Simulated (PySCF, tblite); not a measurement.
# C4H6: changes of charge

Wanted: changes of charge for C4H6 (`C#CCC`).

Programs: tblite 0.8.0 and PySCF 2.14.0, with routines of our own; each step states its level. All values are computed. Atoms count from 0.

### 1 The system as given

10 atoms, charge 0, multiplicity 1; geometry from: start built from the parent or by distance geometry.

### 2 Optimising the geometry with GFN2-xTB

The job: settings as JSON, then the geometry in Å.

```
{"job": {"kind": "relax", "xc": "GFN2-xTB", "basis": "xTB"}, "charge": 0, "multiplicity": 1}
C      2.254800     0.015100    -0.090600
C      1.061800    -0.254800     0.088900
C     -0.314700    -0.612200     0.360400
C     -1.167200     0.546100    -0.248500
H      3.263900     0.273500    -0.244000
H     -0.497000    -0.720500     1.420200
H     -0.542200    -1.548100    -0.196400
H     -2.051600     0.107400    -0.661200
H     -0.557800     0.953900    -1.046900
H     -1.432200     1.249100     0.573100
```

Command:

```
$ OMP_NUM_THREADS=1 python redox_run.py task.json out
```

The driver reads the jobs from task.json and runs them one after another.

What it wrote:

```text
step      E/eV     max force
  0    -313.89232    4.184
  1    -313.59659   12.049
  2    -314.04403    0.944
  3    -314.06937    0.545
  4    -314.10484    0.456
  5    -314.11076    0.271
  6    -314.11921    0.186
  7    -314.12132    0.164
  8    -314.12274    0.110
  9    -314.12365    0.102
 10    -314.12501    0.128
 11    -314.12637    0.133
 12    -314.12778    0.108
 13    -314.12926    0.144
 14    -314.13138    0.166
 15    -314.13462    0.247
 16    -314.13824    0.241
 17    -314.14099    0.153
 18    -314.14392    0.151
 19    -314.14684    0.248
 20    -314.15077    0.296
 21    -314.15573    0.245
 22    -314.16114    0.151
 23    -314.16584    0.164
 24    -314.16845    0.161
 25    -314.16949    0.115
 26    -314.16960    0.232
 27    -314.17131    0.126
 28    -314.17275    0.082
 29    -314.17546    0.115
 30    -314.17700    0.105
 31    -314.17857    0.112
 32    -314.18018    0.110
 33    -314.18193    0.091
 34    -314.18301    0.067
 35    -314.18362    0.061
 36    -314.18411    0.057
 37    -314.18453    0.064
 38    -314.18505    0.072
 39    -314.18567    0.069
 40    -314.18633    0.052
 41    -314.18657    0.046
 42    -314.18687    0.043
 43    -314.18716    0.051
 44    -314.18748    0.055
 45    -314.18775    0.056
 46    -314.18796    0.053
 47    -314.18818    0.052
 48    -314.18847    0.066
 49    -314.18871    0.055
 50    -314.18883    0.024
 51    -314.18886    0.012
 52    -314.18888    0.016
 53    -314.18889    0.015
 54    -314.18890    0.008
```

Step by step: (not every step is listed) (the energy doesn't fall at every step)

| step | energy from step 0 (eV) | largest force (eV/Å) |
| --- | --- | --- |
| 0 | 0.0000 | 4.1844 |
| 1 | 0.2957 | 12.0494 |
| 2 | -0.1517 | 0.9438 |
| 3 | -0.1771 | 0.5449 |
| 4 | -0.2125 | 0.4555 |
| 5 | -0.2184 | 0.2705 |
| 6 | -0.2269 | 0.1860 |
| 7 | -0.2290 | 0.1642 |
| 8 | -0.2304 | 0.1101 |
| 12 | -0.2355 | 0.1082 |
| 16 | -0.2459 | 0.2411 |
| 20 | -0.2585 | 0.2961 |
| 24 | -0.2761 | 0.1605 |
| 28 | -0.2804 | 0.0823 |
| 32 | -0.2879 | 0.1099 |
| 36 | -0.2918 | 0.0574 |
| 40 | -0.2940 | 0.0518 |
| 44 | -0.2952 | 0.0552 |
| 48 | -0.2962 | 0.0656 |
| 49 | -0.2964 | 0.0548 |
| 50 | -0.2965 | 0.0243 |
| 51 | -0.2965 | 0.0124 |
| 52 | -0.2966 | 0.0161 |
| 53 | -0.2966 | 0.0150 |
| 54 | -0.2966 | 0.0075 |

Close pairs (by a distance rule), those that changed most:

| bond | before (Å) | after (Å) | change (Å) |
| --- | --- | --- | --- |
| C0–C1 | 1.236 | 1.196 | -0.040 |
| C2–C3 | 1.562 | 1.529 | -0.033 |
| C3–H9 | 1.113 | 1.088 | -0.025 |
| C2–H6 | 1.113 | 1.094 | -0.018 |
| C3–H7 | 1.070 | 1.088 | +0.018 |
| C2–H5 | 1.081 | 1.094 | +0.013 |
| C0–H4 | 1.053 | 1.049 | -0.004 |
| C3–H8 | 1.084 | 1.088 | +0.004 |

The final coordinates are the input of the step that follows.

### 3 Infrared spectrum with GFN2-xTB

The job: settings as JSON, then the geometry in Å.

```
{"job": {"kind": "ir", "xc": "GFN2-xTB", "basis": "xTB"}, "charge": 0, "multiplicity": 1}
C      2.266927     0.050467     0.052851
C      1.117259    -0.269299     0.137386
C     -0.284417    -0.626001     0.229508
C     -1.179466     0.519075    -0.245554
H      3.278430     0.318260    -0.018178
H     -0.517391    -0.874349     1.269413
H     -0.462429    -1.516700    -0.380777
H     -2.226645     0.233111    -0.172532
H     -0.957914     0.769083    -1.280834
H     -1.016590     1.405662     0.363660
```

What it wrote:

```text
mode    cm-1     km/mol
  1     183.5      0.10
  2     196.3      0.04
  3     311.5      0.01
  4     455.5      1.71
  5     640.5     24.38
  6     664.7     17.79
  7     816.6      5.78
  8     899.6      8.80
  9    1074.2      0.57
 10    1082.9      0.06
 11    1083.8      2.67
 12    1230.7      0.63
 13    1316.5      0.67
 14    1409.8      0.52
 15    1454.8      0.77
 16    1496.4      2.38
 17    1503.5      2.72
 18    2298.8     17.47
 19    2941.4     32.72
 20    2956.6     33.57
 21    3032.2     46.73
 22    3036.1     42.48
 23    3041.3     24.33
 24    3399.0      2.00
ZPE 218.474  H(298)-E 234.540  G(298)-E 147.438 kJ/mol  S 292.14 J/(mol K)
```

Which atoms move in the most intense modes:

| cm⁻¹ | km/mol | atoms |
| --- | --- | --- |
| 640 | 24.4 | H4 82 %, C0 12 % |
| 665 | 17.8 | H4 82 %, C0 11 % |
| 2299 | 17.5 | C1 59 %, C0 31 % |
| 2941 | 32.7 | H6 47 %, H5 44 % |
| 2957 | 33.6 | H5 49 %, H6 46 % |
| 3032 | 46.7 | H7 88 % |
| 3036 | 42.5 | H9 58 %, H8 32 % |
| 3041 | 24.3 | H8 59 %, H9 32 % |

### 4 Relaxing the molecule at PBE0-D3(BJ)/def2-SVP

The job, as its differences from that of step 3:

```diff
@@ -1,2 +1,2 @@
-{"job": {"kind": "ir", "xc": "GFN2-xTB", "basis": "xTB"}, "charge": 0, "multiplicity": 1}
+{"job": {"xc": "PBE0", "basis": "def2-SVP", "d3": "d3bj", "grid": 1, "kind": "geom"}, "charge": 0, "multiplicity": 1}
 C      2.266927     0.050467     0.052851
```

What it wrote:

```text
step   0  E = -155.65914773  max force = 0.023022
step   1  E = -155.66078304  max force = 0.003512
step   2  E = -155.66080279  max force = 0.000230
step   3  E = -155.66080408  max force = 0.000188
optimisation converged
```

It took 13 s on 1 thread of Arm Neoverse N1, shared host.

The steps of the relaxation:

| step | energy from step 0 (eV) | largest force component (eV/Å) |
| --- | --- | --- |
| 0 | 0.0000 | 1.1838 |
| 1 | -0.0445 | 0.1806 |
| 2 | -0.0450 | 0.0118 |
| 3 | -0.0451 | 0.0097 |

Close pairs (by a distance rule), those that changed most:

```
 bond  before (Å)  after (Å)  change (Å)
C0–H4       1.049      1.074      +0.025
C0–C1       1.196      1.211      +0.015
C3–H7       1.088      1.100      +0.012
C3–H8       1.088      1.100      +0.012
C3–H9       1.088      1.100      +0.012
C2–H5       1.094      1.104      +0.009
C2–H6       1.094      1.104      +0.009
C1–C2       1.449      1.458      +0.009
```

The final coordinates are the input of the step that follows.

```csv
at the end point,value
point group (found at 0.08 Å tolerance),Cs
"rotational constants (GHz, main isotopes)","27.629, 4.506, 4.071"
dipole moment (D),0.77
```

### 5 Harmonic vibrations (C4H6): PBE0-D3(BJ)/def2-SVP

The job: settings as JSON, then the geometry in Å.

```
{"job": {"xc": "PBE0", "basis": "def2-SVP", "d3": "d3bj", "grid": 2, "kind": "hessian"}, "charge": 0, "multiplicity": 1}
C      2.306265     0.055658     0.060748
C      1.138500    -0.256508     0.138645
C     -0.274538    -0.607100     0.222456
C     -1.205519     0.509020    -0.247585
H      3.343050     0.327218    -0.007083
H     -0.509888    -0.880664     1.265354
H     -0.448436    -1.519566    -0.373410
H     -2.256769     0.195991    -0.164275
H     -1.006658     0.771744    -1.296842
H     -1.067884     1.417038     0.357474
```

What it wrote:

```text
coarse grid: 8064 points
cycle   1  E = -155.6063857366  dE =  2.520e-01  |g| = 3.228e-01  |ddm| = 3.181e+00
cycle   2  E = -155.6141061184  dE = -7.720e-03  |g| = 2.790e-01  |ddm| = 7.012e-01
cycle   3  E = -155.6355844660  dE = -2.148e-02  |g| = 3.051e-02  |ddm| = 3.052e-01
cycle   4  E = -155.6356580556  dE = -7.359e-05  |g| = 2.545e-02  |ddm| = 4.448e-02
cycle   5  E = -155.6358084770  dE = -1.504e-04  |g| = 7.953e-03  |ddm| = 2.462e-02
cycle   6  E = -155.6358237746  dE = -1.530e-05  |g| = 1.577e-03  |ddm| = 7.941e-03
cycle   7  E = -155.6358244779  dE = -7.033e-07  |g| = 1.417e-04  |ddm| = 1.796e-03
final grid: 77064 points
cycle   8  E = -155.6608158649  dE = -1.693e-05  |g| = 5.342e-03  |ddm| = 1.994e-02
cycle   9  E = -155.6608142032  dE =  1.662e-06  |g| = 5.958e-03  |ddm| = 1.054e-02
cycle  10  E = -155.6608232089  dE = -9.006e-06  |g| = 1.450e-03  |ddm| = 5.852e-03
cycle  11  E = -155.6608237452  dE = -5.362e-07  |g| = 2.067e-04  |ddm| = 1.279e-03
cycle  12  E = -155.6608237555  dE = -1.031e-08  |g| = 5.324e-05  |ddm| = 2.252e-04
cycle  13  E = -155.6608237563  dE = -7.674e-10  |g| = 7.044e-06  |ddm| = 6.292e-05
cycle  14  E = -155.6608237563  dE = -1.148e-11  |g| = 9.178e-07  |ddm| = 1.021e-05
converged SCF energy = -155.6608237563

mode    cm-1
  1     203.9
  2     227.3
  3     372.4
  4     526.2
  5     690.0
  6     699.2
  7     783.7
  8     868.3
  9    1050.2
 10    1089.1
 11    1090.7
 12    1271.7
 13    1341.0
 14    1394.8
 15    1442.8
 16    1466.1
 17    1476.8
 18    2248.3
 19    3056.8
 20    3065.6
 21    3102.7
 22    3165.4
 23    3168.5
 24    3492.8
ZPE 223.070  H(298)-E 238.550  G(298)-E 152.632 kJ/mol  S 288.17 J/(mol K)
```

Wall time 2.3 min (1 thread of Arm Neoverse N1, shared host); peak memory 1.3 GiB.

Zero-point energy 223.07 kJ/mol (xTB gave 218.47).

### 6 Single point (C₄H₆): wB97X-D3(BJ)/ma-def2-TZVP

Geometry: PBE0-D3(BJ)/def2-SVP.

The job, as its differences from that of step 5:

```diff
@@ -1,2 +1,2 @@
-{"job": {"xc": "PBE0", "basis": "def2-SVP", "d3": "d3bj", "grid": 2, "kind": "hessian"}, "charge": 0, "multiplicity": 1}
+{"job": {"kind": "sp", "xc": "wB97X", "basis": "ma-def2-TZVP", "d3": "d3bj", "grid": 2}, "charge": 0, "multiplicity": 1}
 C      2.306265     0.055658     0.060748
```

What it wrote:

```text
coarse grid: 8064 points
cycle   1  E = -156.0961033025  dE =  4.066e-01  |g| = 2.686e-01  |ddm| = 2.466e+00
cycle   2  E = -156.1115854097  dE = -1.548e-02  |g| = 1.478e-01  |ddm| = 6.670e-01
cycle   3  E = -156.1162343495  dE = -4.649e-03  |g| = 4.833e-02  |ddm| = 2.139e-01
cycle   4  E = -156.1166735585  dE = -4.392e-04  |g| = 2.626e-02  |ddm| = 5.876e-02
cycle   5  E = -156.1168364313  dE = -1.629e-04  |g| = 2.956e-03  |ddm| = 3.007e-02
cycle   6  E = -156.1168387785  dE = -2.347e-06  |g| = 8.305e-04  |ddm| = 8.633e-03
final grid: 77064 points
cycle   7  E = -156.1046174450  dE = -3.055e-05  |g| = 1.893e-03  |ddm| = 1.406e-01
cycle   8  E = -156.1046180158  dE = -5.708e-07  |g| = 1.053e-03  |ddm| = 8.044e-03
cycle   9  E = -156.1046182501  dE = -2.342e-07  |g| = 3.300e-04  |ddm| = 1.280e-03
cycle  10  E = -156.1046182710  dE = -2.094e-08  |g| = 1.769e-04  |ddm| = 5.368e-04
cycle  11  E = -156.1046182783  dE = -7.284e-09  |g| = 2.015e-05  |ddm| = 1.765e-04
converged SCF energy = -156.1046182783
```

Run time: 15 s. Hardware: 1 thread of Arm Neoverse N1, shared host; peak memory 0.62 GiB.

The fields below are evaluated on a grid from the run's orbitals.

Frontier orbitals at wB97X/ma-def2-TZVP, with the share of their density that lies nearest to each atom:

```csv
orbital,energy (eV),lies on
HOMO,-10.10,"C0, C1 about 41 % each"
LUMO,1.26,"H7 30 %; H5, H6 about 20 % each; H8, H9 about 10 % each"
```

ELF in a plane through or near 6 of the atoms.

Ten even steps from '0' (0.00) to '9' (1.00):
```
0000000000000000000000000000
0000000000000000000000000000
0000000000000000000000000000
0000000000000000000000000000
0000000000000000000000000000
0000012222310002220000000000
0000598655640014642100000000
0002999967772015544553000000
0003999946874124217997000000
0002999763836568139999200000
0000588737476849879999200000
0000024678748492526997000000
0000012578767423302683000000
0000001356422466300000000000
0000000122100243100000000000
0000000000000011000000000000
0000000000000000000000000000
0000000000000000000000000000
0000000000000000000000000000
0000000000000000000000000000
```
The map spans 11.8 Å across and 7.8 Å up, centred on the molecule. Atoms in the plane (x, y in Å): C0 (-2.3, 0.2), C1 (-1.2, -0.2), C2 (0.2, -0.7), C3 (1.2, 0.5), H4 (-3.3, 0.6), H7 (2.3, 0.1).

On the surface of density 0.002 e/bohr³ the electrostatic potential runs from -0.93 V near C0 to 1.40 V near H4.

### 7 Single point (C4H6+ (doublet)): wB97X-D3(BJ)/ma-def2-TZVP

Geometry: PBE0-D3(BJ)/def2-SVP, that of another charge or spin state.

The job, as its differences from that of step 6:

```diff
@@ -1,2 +1,2 @@
-{"job": {"kind": "sp", "xc": "wB97X", "basis": "ma-def2-TZVP", "d3": "d3bj", "grid": 2}, "charge": 0, "multiplicity": 1}
+{"job": {"kind": "sp", "xc": "wB97X", "basis": "ma-def2-TZVP", "d3": "d3bj", "grid": 2}, "charge": 1, "multiplicity": 2}
 C      2.306265     0.055658     0.060748
```

What it wrote:

```text
final grid: 77064 points
cycle   1  E = -155.7312415752  dE = -7.383e-10  |g| = 1.443e-05  |ddm| = 3.746e-05
converged SCF energy = -155.7312415752
```

Run time: 49 s. Hardware: 1 thread of Arm Neoverse N1, shared host; peak memory 0.66 GiB.

### 8 Optimising the geometry with GFN2-xTB

This step treats C4H6+ (doublet), labelled `[CH]=[C+]CC` (the label fixes atoms and charge, not where charge and spin sit).

The job: settings as JSON, then the geometry in Å.

```
{"job": {"kind": "relax", "xc": "GFN2-xTB", "basis": "xTB"}, "charge": 1, "multiplicity": 2}
C      2.322500     0.049500     0.055500
C      1.127800    -0.247900     0.115600
C     -0.257100    -0.614700     0.225600
C     -1.208000     0.523600    -0.268200
H      3.339800     0.323400     0.004300
H     -0.520900    -0.882400     1.256600
H     -0.448000    -1.513700    -0.384400
H     -2.245300     0.205000    -0.159300
H     -0.997600     0.764900    -1.298100
H     -1.077200     1.414400     0.362800
```

What it wrote:

```text
step      E/eV     max force
  0    -299.85102    2.174
  1    -299.92252    1.915
  2    -299.92256    2.037
  3    -299.95988    0.349
  4    -299.96824    0.221
  5    -299.97655    0.251
  6    -299.97869    0.143
  7    -299.98078    0.110
  8    -299.98191    0.130
  9    -299.98241    0.061
 10    -299.98259    0.040
 11    -299.98273    0.035
 12    -299.98284    0.037
 13    -299.98294    0.033
 14    -299.98303    0.037
 15    -299.98317    0.049
 16    -299.98336    0.064
 17    -299.98353    0.050
 18    -299.98366    0.031
 19    -299.98377    0.039
 20    -299.98391    0.059
 21    -299.98409    0.058
 22    -299.98421    0.033
 23    -299.98426    0.016
 24    -299.98428    0.016
 25    -299.98430    0.021
 26    -299.98433    0.020
 27    -299.98435    0.012
 28    -299.98435    0.005
```

The steps of the relaxation:

| step | energy from step 0 (eV) | largest force (eV/Å) |
| --- | --- | --- |
| 0 | 0.0000 | 2.1736 |
| 1 | -0.0715 | 1.9153 |
| 2 | -0.0715 | 2.0374 |
| 3 | -0.1089 | 0.3488 |
| 4 | -0.1172 | 0.2208 |
| 5 | -0.1255 | 0.2514 |
| 6 | -0.1277 | 0.1433 |
| 7 | -0.1298 | 0.1102 |
| 8 | -0.1309 | 0.1297 |
| 9 | -0.1314 | 0.0611 |
| 10 | -0.1316 | 0.0403 |
| 11 | -0.1317 | 0.0347 |
| 12 | -0.1318 | 0.0374 |
| 13 | -0.1319 | 0.0327 |
| 14 | -0.1320 | 0.0368 |
| 15 | -0.1321 | 0.0491 |
| 16 | -0.1323 | 0.0640 |
| 17 | -0.1325 | 0.0498 |
| 18 | -0.1326 | 0.0305 |
| 19 | -0.1327 | 0.0392 |
| 20 | -0.1329 | 0.0586 |
| 21 | -0.1331 | 0.0579 |
| 22 | -0.1332 | 0.0328 |
| 23 | -0.1332 | 0.0157 |
| 24 | -0.1333 | 0.0162 |
| 25 | -0.1333 | 0.0208 |
| 26 | -0.1333 | 0.0205 |
| 27 | -0.1333 | 0.0119 |
| 28 | -0.1333 | 0.0046 |

Close pairs (by a distance rule), those that changed most:

```csv
bond,before (Å),after (Å),change (Å)
C2–C3,1.563,1.497,-0.067
C1–C2,1.437,1.415,-0.022
C3–H8,1.079,1.098,+0.019
C0–C1,1.233,1.217,-0.016
C2–H5,1.097,1.111,+0.014
C2–H6,1.103,1.111,+0.008
C3–H7,1.091,1.087,-0.003
C0–H4,1.055,1.057,+0.003
```

The final coordinates are the input of the step that follows.

### 9 Vibrational analysis with GFN2-xTB

The job: settings as JSON, then the geometry in Å.

```
{"job": {"kind": "ir", "xc": "GFN2-xTB", "basis": "xTB"}, "charge": 1, "multiplicity": 2}
C      2.311237     0.039676     0.065609
C      1.127272    -0.235347     0.126974
C     -0.250939    -0.549890     0.194910
C     -1.219853     0.500843    -0.248734
H      3.342988     0.266221     0.016261
H     -0.482029    -0.896267     1.225446
H     -0.419144    -1.504125    -0.349620
H     -2.246184     0.155284    -0.153504
H     -1.033772     0.813121    -1.284607
H     -1.093688     1.432623     0.317691
```

What it wrote:

```text
mode    cm-1     km/mol
  1     121.9      7.63
  2     196.0      0.53
  3     313.3     32.13
  4     488.6      2.05
  5     595.7     60.09
  6     639.5     41.40
  7     681.3     47.62
  8     863.2      0.67
  9     910.3     11.37
 10     929.5      6.12
 11    1045.7     18.14
 12    1087.0     71.41
 13    1206.3    223.53
 14    1264.8     26.41
 15    1268.7     40.96
 16    1328.2    237.00
 17    1412.0      5.72
 18    2143.2    286.78
 19    2709.6     73.06
 20    2788.1     58.98
 21    2895.5     39.07
 22    2943.7    113.82
 23    3062.8      9.37
 24    3301.5    159.05
ZPE 204.540  H(298)-E 221.277  G(298)-E 131.212 kJ/mol  S 302.08 J/(mol K)
```

Which atoms move in the most intense modes:

```
cm⁻¹  km/mol                               atoms
 596    60.1           C2 28 %, H6 25 %, H5 25 %
1087    71.4  C3 29 %, C2 21 %, H5 17 %, H6 17 %
1206   223.5                    H5 46 %, H6 46 %
1328   237.0           H9 41 %, H8 41 %, C3 10 %
2143   286.8                    C1 60 %, C0 30 %
2710    73.1                    H6 46 %, H5 46 %
2944   113.8                    H9 48 %, H8 47 %
3302   159.1                    H4 86 %, C0 13 %
```

### 10 Relaxing the molecule at PBE0-D3(BJ)/def2-SVP

This step treats C4H6+ (doublet), labelled `[CH]=[C+]CC` (the label fixes atoms and charge, not where charge and spin sit).

The job, as its differences from that of step 9:

```diff
@@ -1,2 +1,2 @@
-{"job": {"kind": "ir", "xc": "GFN2-xTB", "basis": "xTB"}, "charge": 1, "multiplicity": 2}
+{"job": {"xc": "PBE0", "basis": "def2-SVP", "d3": "d3bj", "grid": 1, "kind": "geom"}, "charge": 1, "multiplicity": 2}
 C      2.311237     0.039676     0.065609
```

What it wrote:

```text
step   0  E = -155.29487239  max force = 0.062547
step   1  E = -155.29906925  max force = 0.004028
step   2  E = -155.29914374  max force = 0.000488
step   3  E = -155.29915029  max force = 0.000321
optimisation converged
```

Run time: 22 s. Hardware: 1 thread of Arm Neoverse N1, shared host.

Relaxation path:

| step | energy from step 0 (eV) | largest force component (eV/Å) |
| --- | --- | --- |
| 0 | 0.0000 | 3.2163 |
| 1 | -0.1142 | 0.2071 |
| 2 | -0.1162 | 0.0251 |
| 3 | -0.1164 | 0.0165 |

Close pairs (by a distance rule), those that changed most:

```csv
bond,before (Å),after (Å),change (Å)
C0–C1,1.217,1.250,+0.033
C0–H4,1.057,1.086,+0.028
C2–C3,1.497,1.517,+0.020
C2–H6,1.111,1.124,+0.012
C2–H5,1.111,1.124,+0.012
C3–H7,1.087,1.097,+0.010
C1–C2,1.415,1.409,-0.006
C3–H9,1.098,1.100,+0.002
```

The end geometry stands in the next job.

| at the end point | value |
| --- | --- |
| point group (found at 0.08 Å tolerance) | Cs |
| rotational constants (GHz, main isotopes) | 30.584, 4.327, 3.971 |
| ⟨S²⟩ | 0.754 |

### 11 Harmonic vibrations (C4H6+ (doublet), [CH]=[C+]CC): PBE0-D3(BJ)/def2-SVP

The job: settings as JSON, then the geometry in Å.

```
{"job": {"xc": "PBE0", "basis": "def2-SVP", "d3": "d3bj", "grid": 2, "kind": "hessian"}, "charge": 1, "multiplicity": 2}
C      2.350549     0.050927     0.062800
C      1.128568    -0.208411     0.116654
C     -0.244094    -0.520534     0.184508
C     -1.263296     0.512961    -0.255660
H      3.412019     0.275372     0.016381
H     -0.407516    -0.898100     1.230442
H     -0.346724    -1.508058    -0.342298
H     -2.272407     0.099510    -0.133461
H     -1.121090     0.784463    -1.312307
H     -1.183781     1.429598     0.347439
```

What it wrote:

```text
coarse grid: 8064 points
cycle   1  E = -155.2537412170  dE =  5.933e-01  |g| = 1.773e-01  |ddm| = 2.244e+00
cycle   2  E = -155.2474789240  dE =  6.262e-03  |g| = 2.013e-01  |ddm| = 5.343e-01
cycle   3  E = -155.2730993079  dE = -2.562e-02  |g| = 4.910e-02  |ddm| = 2.547e-01
cycle   4  E = -155.2742607160  dE = -1.161e-03  |g| = 2.518e-02  |ddm| = 6.222e-02
cycle   5  E = -155.2745855433  dE = -3.248e-04  |g| = 7.902e-03  |ddm| = 2.734e-02
cycle   6  E = -155.2746271646  dE = -4.162e-05  |g| = 4.947e-03  |ddm| = 1.146e-02
cycle   7  E = -155.2746443384  dE = -1.717e-05  |g| = 1.051e-03  |ddm| = 6.013e-03
cycle   8  E = -155.2746475032  dE = -3.165e-06  |g| = 4.823e-04  |ddm| = 3.629e-03
final grid: 77064 points
cycle   9  E = -155.2991474759  dE = -1.511e-05  |g| = 3.311e-03  |ddm| = 1.228e-02
cycle  10  E = -155.2991462857  dE =  1.190e-06  |g| = 3.714e-03  |ddm| = 6.214e-03
cycle  11  E = -155.2991533762  dE = -7.090e-06  |g| = 7.573e-04  |ddm| = 3.437e-03
cycle  12  E = -155.2991537334  dE = -3.572e-07  |g| = 1.858e-04  |ddm| = 7.970e-04
cycle  13  E = -155.2991537894  dE = -5.599e-08  |g| = 1.293e-04  |ddm| = 3.487e-04
cycle  14  E = -155.2991538388  dE = -4.939e-08  |g| = 7.151e-05  |ddm| = 4.135e-04
cycle  15  E = -155.2991538660  dE = -2.715e-08  |g| = 3.280e-05  |ddm| = 4.129e-04
cycle  16  E = -155.2991538731  dE = -7.126e-09  |g| = 2.185e-05  |ddm| = 1.745e-04
cycle  17  E = -155.2991538773  dE = -4.185e-09  |g| = 1.841e-05  |ddm| = 1.110e-04
cycle  18  E = -155.2991538894  dE = -1.210e-08  |g| = 1.308e-05  |ddm| = 3.938e-04
cycle  19  E = -155.2991539001  dE = -1.067e-08  |g| = 4.968e-06  |ddm| = 6.805e-04
cycle  20  E = -155.2991539007  dE = -6.663e-10  |g| = 2.740e-06  |ddm| = 1.821e-04
cycle  21  E = -155.2991539007  dE = -2.046e-11  |g| = 1.973e-06  |ddm| = 2.401e-05
converged SCF energy = -155.2991539007

mode    cm-1
  1      87.9
  2     200.5
  3     281.4
  4     515.3
  5     530.5
  6     660.7
  7     721.4
  8     872.9
  9     887.2
 10    1017.4
 11    1069.8
 12    1116.1
 13    1174.5
 14    1309.5
 15    1388.3
 16    1438.1
 17    1451.4
 18    2095.2
 19    2840.9
 20    2893.0
 21    3071.2
 22    3169.9
 23    3200.7
 24    3382.5
ZPE 211.597  H(298)-E 228.506  G(298)-E 137.918 kJ/mol  S 303.84 J/(mol K)
```

It took 4.7 min on 1 thread of Arm Neoverse N1, shared host; peak memory 1.5 GiB.

Zero-point energy 211.60 kJ/mol (xTB gave 204.54).

[end of part 1 of 2]
